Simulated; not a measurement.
# C2H3F2: the cost of one run

Computed with an electronic-structure code, driven from Python. Level of theory: B3LYP/aug-cc-pVDZ.

**1. Starting point**

Bond lengths: C1–C2 1.412 Å, C2–F3 1.339 Å, C2–F4 1.312 Å, C1–H5 1.139 Å, C1–H6 1.109 Å, C2–H7 1.119 Å. Angles: C1–C2–F3 109.4°, C1–C2–F4 113.5°, C1–C2–H7 111.2°, F3–C2–F4 106.7°, F3–C2–H7 109.2°, F4–C2–H7 106.7°, C2–C1–H5 120.5°, C2–C1–H6 124.4°, H5–C1–H6 115.1°.

The script holds or builds the structure itself.

**2. Script**

Input file run_tae.py:

```python
# -*- coding: utf-8 -*-
"""Energy to split C2H3F2 into its atoms."""

from collections import Counter

import dft as az


def total_energy(molecule, charge=0, unpaired=0):
    calc = (
        molecule.calculation()
        .basis(gaussian="aug-cc-pVDZ")  # atom-centred Gaussian functions
        .functional("b3lyp")  # level of theory
        .accuracy("medium")
    )
    if charge:
        calc = calc.charge(charge)
    if unpaired:
        calc = calc.spin("collinear", total=unpaired)
    report = calc.run().report
    if report["published_state_doubts"]:
        print("  doubts:", report["published_state_doubts"])
    return report["free_energy_ev"]


def main():
    mol = (
        az.Crystal.molecule()
        .atom("C", (-0.4002, 0.7142, -0.0206))
        .atom("C", (0.3383, -0.4891, -0.0157))
        .atom("F", (0.4574, -0.9331, 1.2424))
        .atom("F", (-0.2264, -1.4536, -0.7034))
        .atom("H", (-1.0733, 0.9762, -0.9013))
        .atom("H", (-0.3932, 1.4563, 0.8031))
        .atom("H", (1.3587, -0.3389, -0.4503))
    )

    # unpaired electrons of the ground-state atoms
    unpaired = {"C": 2, "F": 1, "H": 1}
    counts = Counter(site.symbol for site in mol.cartesian_sites)
    atom_energy = {s: total_energy(az.Crystal.molecule().atom(s, (0, 0, 0)), 0, unpaired[s]) for s in counts}
    whole = total_energy(mol, 0, 1)
    for s, e in atom_energy.items():
        print(f"{s:2s} x{counts[s]}  {e:14.5f} eV")
    print(f"C2H3F2: {whole:.5f} eV")
    split = sum(counts[s] * e for s, e in atom_energy.items()) - whole
    print(f"atomisation energy (no zero-point term): {23.060548 * split:.1f} kcal/mol, {split / sum(counts.values()):.3f} eV an atom")


if __name__ == "__main__":
    main()
```

**3. Running it**

On the command line:

```
> python run_tae.py
```

**Question.** How long does this script take on 1 thread of Arm Neoverse V1, shared host, and how much memory does it need?

About 6.9 s, with a peak of 0.32 GiB.
